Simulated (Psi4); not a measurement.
# A workflow on [NO2]+ (SMILES O=[N+]=O)

Aim: a geometry optimisation (HF-3c/MINIX), then vibrational wavenumbers, then a single-point energy (CCSD(T)/cc-pVDZ) of [NO2]+. 

Program for the calculation: Psi4 1.11.

### 1 Starting point

[NO2]+: 3 atoms, total charge +1, spin state singlet. As SMILES, `O=[N+]=O`. All atoms were displaced at random from a relaxed shape. The run starts from this shape.

Bond lengths: O1–N2 1.177 Å, N2–O3 1.081 Å. Angles: O1–N2–O3 176.8°.

### 2 A geometry optimisation at HF-3c/MINIX (density fitting) (run 1)

Input file no2.xyz:

```xyz
3
NO2
O     -0.607874     1.026029    -0.253157
N     -0.032349     0.028559    -0.008711
O      0.546280    -0.854347     0.224685
```

Input file run.py:

```python
import psi4

psi4.set_memory('1600 MB')
psi4.set_num_threads(1)
psi4.core.set_output_file('no2.out', False)

with open('no2.xyz') as f:
    atoms = ''.join(f.readlines()[2:])
m = psi4.geometry('1 1\n' + atoms + '')

psi4.set_options(dict(geom_maxiter=60))

energy_value = psi4.optimize('HF-3C', molecule=m)
print(f'total energy {energy_value:.8f} hartree = {energy_value * 27.211386:.5f} eV')
print(m.to_string(dtype='xyz', units='Angstrom'))
```

Command:

```console
$ python run.py
```

no2.out:

```text
[...]
  Running in cs symmetry.
[...]
  Nuclear repulsion =   67.584862573008422
[...]
  Multiplicity = 1
[...]
  Nalpha       = 11
  Nbeta        = 11
[...]
    Number of basis functions: 15
[...]
   @DF-RHF iter   1:  -202.06132908973811    4.19954e-01   5.51087e-02 DIIS/ADIIS
[...]
   @DF-RHF iter   8:  -202.31801827403845   -2.84217e-14   3.46335e-09 DIIS
[...]
    Orbital Energies [Eh]
    ---------------------
    Doubly Occupied:
       1Ap   -21.150089     2Ap   -21.149502     3Ap   -16.452414
       4Ap    -2.168024     5Ap    -2.030051     6Ap    -1.331320
       1App   -1.250621     7Ap    -1.250621     8Ap    -1.184607
       2App   -0.966274     9Ap    -0.966274
[...]
  @DF-RHF Final Energy:  -202.31801827403845
   => Energetics <=
    Nuclear Repulsion Energy =             65.8529675012656952
    One-Electron Energy =                -396.1921864398162825
    Two-Electron Energy =                 128.1962962051452735
    Total Energy =                       -202.3180182740384510
[...]
 Multipole Moments:
 ------------------------------------------------------------------------------------
     Multipole            Electronic (a.u.)      Nuclear  (a.u.)        Total (a.u.)
 ------------------------------------------------------------------------------------
 L = 1.  Multiply by 2.5417464519 to convert [e a0] to [Debye]
 Dipole X            :          0.0000119           -0.0000001            0.0000118
 Dipole Y            :          0.0000000            0.0000000            0.0000000
 Dipole Z            :         -0.0001418            0.0000004           -0.0001415
 Magnitude           :                                                    0.0001419
[...]
  -Total Gradient:
     Atom            X                  Y                   Z
    ------   -----------------  -----------------  -----------------
       1       -0.000002208316     0.000000000000    -0.000034192928
       2        0.000004407594     0.000000000000    -0.000236298287
       3       -0.000002199278     0.000000000000     0.000270491214
[...]
    Final optimized geometry and variables:
    Molecular point group: cs
    Full point group: C1
    Geometry (in Angstrom), charge = 1, multiplicity = 1:
    O            0.000011987825     0.000000000000     1.157168702243
    N            0.000011987825     0.000000000000    -0.000051147341
    O           -0.000022482811     0.000000000000    -1.157123924261
[...]
```

The script printed:

```text
Some dependencies such as QCElemental have not yet finished migration to pydantic v2. If issues are encountered please downgrade pydantic or upgrade QCElemental as appropriate
Optimizer: Optimization complete!
total energy -202.31801827 hartree = -5505.35369 eV
3
1 1 NO2
O                     0.000011987825     0.000000000000     1.157168702243
N                     0.000011987825     0.000000000000    -0.000051147341
O                    -0.000022482811     0.000000000000    -1.157123924261
```

Run time: 4.5 s. Hardware: 1 thread of Intel Xeon 6975P-C (Granite Rapids), shared host; peak memory 0.21 GiB.

Steps, from the record of the run:

```tsv
step	energy from the first frame kept (eV)	largest force (eV/Å)
0	0.0000	10.4995
1	-0.3079	3.4457
2	-0.3447	0.7957
3	-0.3469	0.1813
4	-0.3470	0.0491
5	-0.3470	0.0139
```

After the run. Bond lengths: O1–N2 1.157 Å, N2–O3 1.157 Å. Angles: O1–N2–O3 180.0°.

### 3 Vibrational wavenumbers at HF-3c/MINIX (density fitting) (run 2)

Input file calc.py:

```python
import psi4

psi4.set_memory(1600000000)
psi4.set_num_threads(1)
psi4.core.set_output_file('no2.out', False)

geom = psi4.geometry("""
1 1
O      0.000000     0.000000    -1.157171
N      0.000000     0.000000     0.000049
O      0.000000     0.000000     1.157122
""")

psi4.set_options(dict(t=298.15, rotational_symmetry_number=2))

energy_value, wavefunction = psi4.frequency('HF-3C', molecule=geom, return_wfn=True)
print('E =', round(energy_value, 9))
print('wavenumbers / cm^-1:', wavefunction.frequencies().np.round(1))
for k in ('ZPVE', 'ENTHALPY', 'GIBBS FREE ENERGY'):
    print(f'{k}: {psi4.variable(k):.8f} Eh')
```

Command:

```console
$ python calc.py
```

no2.out:

```text
[...]
  Running in c2v symmetry.
[...]
  Nuclear repulsion =   65.852956886272125
[...]
  Multiplicity = 1
[...]
  Nalpha       = 11
  Nbeta        = 11
[...]
    Number of basis functions: 15
[...]
   @DF-RHF iter   1:  -202.06513492642679    1.89561e-01   6.99721e-02 ADIIS/DIIS
[...]
  -Total Gradient:
     Atom            X                  Y                   Z
    ------   -----------------  -----------------  -----------------
       1        0.000000000000     0.000000000000     0.000033909436
       2       -0.000000000000     0.000000000000     0.000236185422
       3        0.000000000000     0.000000000000    -0.000270094857
[...]
   @DF-RHF iter  11:  -202.31801827416197    5.68434e-14   3.40588e-09 DIIS
[...]
    Orbital Energies [Eh]
    ---------------------
    Doubly Occupied:
       1A1   -21.150089     2A1   -21.149502     3A1   -16.452414
       4A1    -2.168024     5A1    -2.030051     6A1    -1.331320
       1B1    -1.250621     1B2    -1.250621     7A1    -1.184607
       2B2    -0.966274     2B1    -0.966274
[...]
  @DF-RHF Final Energy:  -202.31801827416197
   => Energetics <=
    Nuclear Repulsion Energy =             65.8529568862721248
    One-Electron Energy =                -396.1921684939650845
    Two-Electron Energy =                 128.1962887307733467
    Total Energy =                       -202.3180182741619717
[...]
 Multipole Moments:
 ------------------------------------------------------------------------------------
     Multipole            Electronic (a.u.)      Nuclear  (a.u.)        Total (a.u.)
 ------------------------------------------------------------------------------------
 L = 1.  Multiply by 2.5417464519 to convert [e a0] to [Debye]
 Dipole X            :          0.0000000            0.0000000            0.0000000
 Dipole Y            :          0.0000000            0.0000000            0.0000000
 Dipole Z            :          0.0001417           -0.0000004            0.0001414
 Magnitude           :                                                    0.0001414
[...]
  ==> Harmonic Vibrational Analysis <==
[...]
  Freq [cm^-1]                 606.2488            606.2488           1337.8082
[...]
  IR activ [km/mol]            13.1242             13.1242              0.0000
[...]
  Freq [cm^-1]                2147.8986
[...]
  IR activ [km/mol]            103.7142
[...]
  Total E_0, Enthalpy at 0 [K]                                                         -202.30731498 [Eh]
[...]
  Total H, Enthalpy at  298.15 [K]                                                     -202.30368733 [Eh]
[...]
  Total G, Gibbs energy at  298.15 [K]                                                 -202.32809354 [Eh]
[...]
```

The script printed:

```text
Warning: used thermodynamics relations inappropriate for low-frequency modes: ['606.2488' '606.2488']
E = -202.318018274
wavenumbers / cm^-1: [ 606.2  606.2 1337.8 2147.9]
ZPVE: 0.01070330 Eh
ENTHALPY: -202.30368733 Eh
GIBBS FREE ENERGY: -202.32809354 Eh
```

Run time: 3.6 s. Hardware: 1 thread of Intel Xeon 6975P-C (Granite Rapids), shared host; peak memory 0.22 GiB.

### 4 A single-point energy at CCSD(T)/cc-pVDZ (run 3)

Input file input.dat:

```
memory 1600 mb

molecule {
  1 1
  O     -0.57886469     0.34713135     2.08913380
  N     -0.05904638     0.12924971    -0.02381055
  O      0.46064342    -0.08860548    -2.13650357
  units au
  symmetry c1
}

set {
  basis cc-pVDZ
  scf_type pk
  freeze_core true
}

E, wfn = energy("ccsd(t)", return_wfn=True)
print_variables()
```

Command:

```console
$ psi4 -n 1 input.dat output.dat
```

output.dat:

```text
[...]
  Running in c1 symmetry.
[...]
  Nuclear repulsion =   65.852952155276313
[...]
  Multiplicity = 1
[...]
  Nalpha       = 11
  Nbeta        = 11
[...]
    Number of basis functions: 42
[...]
   @RHF iter   1:  -203.50055106250795    1.32738e-01   1.61469e-02 DIIS/ADIIS
[...]
   @RHF iter  11:  -203.67858142980526   -3.12639e-13   1.67790e-09 DIIS
[...]
    Orbital Energies [Eh]
    ---------------------
    Doubly Occupied:
       1A    -21.126343     2A    -21.126250     3A    -16.328251
       4A     -2.081212     5A     -1.945337     6A     -1.281092
       7A     -1.170915     8A     -1.170915     9A     -1.170135
      10A     -0.918423    11A     -0.918423
[...]
  @RHF Final Energy:  -203.67858142980526
   => Energetics <=
    Nuclear Repulsion Energy =             65.8529521552763129
    One-Electron Energy =                -400.5884755618615714
    Two-Electron Energy =                 131.0569419767799673
    Total Energy =                       -203.6785814298052628
[...]
 Multipole Moments:
 ------------------------------------------------------------------------------------
     Multipole            Electronic (a.u.)      Nuclear  (a.u.)        Total (a.u.)
 ------------------------------------------------------------------------------------
 L = 1.  Multiply by 2.5417464519 to convert [e a0] to [Debye]
 Dipole X            :          0.0000134           -0.0000001            0.0000134
 Dipole Y            :          0.0000057           -0.0000000            0.0000057
 Dipole Z            :         -0.0003935            0.0000004           -0.0003932
 Magnitude           :                                                    0.0003934
[...]
      * MP2 total energy                      = -204.275643389882617
[...]
      * CCSD total energy                     = -204.238822003836646
[...]
      * CCSD(T) total energy                  = -204.271502747190482
[...]
```

It took 2.9 s on 1 thread of Intel Xeon 6975P-C (Granite Rapids), shared host; peak memory 0.22 GiB.

### 5 Outcome

```
                                                                     quantity             value
                                  run 1, HF-3c/MINIX: total energy at the end     -202.31802 Eh
                                              run 1, HF-3c/MINIX: HOMO energy         -26.29 eV
                                              run 1, HF-3c/MINIX: LUMO energy          -9.86 eV
                                            run 1, HF-3c/MINIX: HOMO–LUMO gap          16.44 eV
                               run 2, HF-3c/MINIX: lowest harmonic wavenumber          606 cm⁻¹
                              run 2, HF-3c/MINIX: highest harmonic wavenumber         2148 cm⁻¹
                                        run 2, HF-3c/MINIX: zero-point energy       28.1 kJ/mol
run 2, HF-3c/MINIX: ideal-gas entropy at 298.15 K (symmetry number 2 as used)  51.4 cal/(mol K)
                                         run 3, CCSD(T)/cc-pVDZ: total energy     -204.27150 Eh
                  run 3, CCSD(T)/cc-pVDZ: HOMO energy (Hartree–Fock orbitals)         -24.99 eV
                  run 3, CCSD(T)/cc-pVDZ: LUMO energy (Hartree–Fock orbitals)          -7.21 eV
                run 3, CCSD(T)/cc-pVDZ: HOMO–LUMO gap (Hartree–Fock orbitals)          17.79 eV
          run 3, CCSD(T)/cc-pVDZ: correlation energy (3 core orbitals frozen)        -592.9 mEh
                                       run 3, CCSD(T)/cc-pVDZ: (T) correction        -32.68 mEh
                                        run 3, CCSD(T)/cc-pVDZ: T1 diagnostic             0.024
```

What this shows: The optimisation (run 1, HF-3c/MINIX) took 6 steps and changed the energy by -0.347 eV. All 4 modes (run 2, HF-3c/MINIX) are real, so the shape is a minimum at this level. The T1 diagnostic (run 3, CCSD(T)/cc-pVDZ) of 0.024 is above the customary mark for such species, so a single reference may not serve. The triples (run 3, CCSD(T)/cc-pVDZ) make up 5.5 % of the correlation energy.
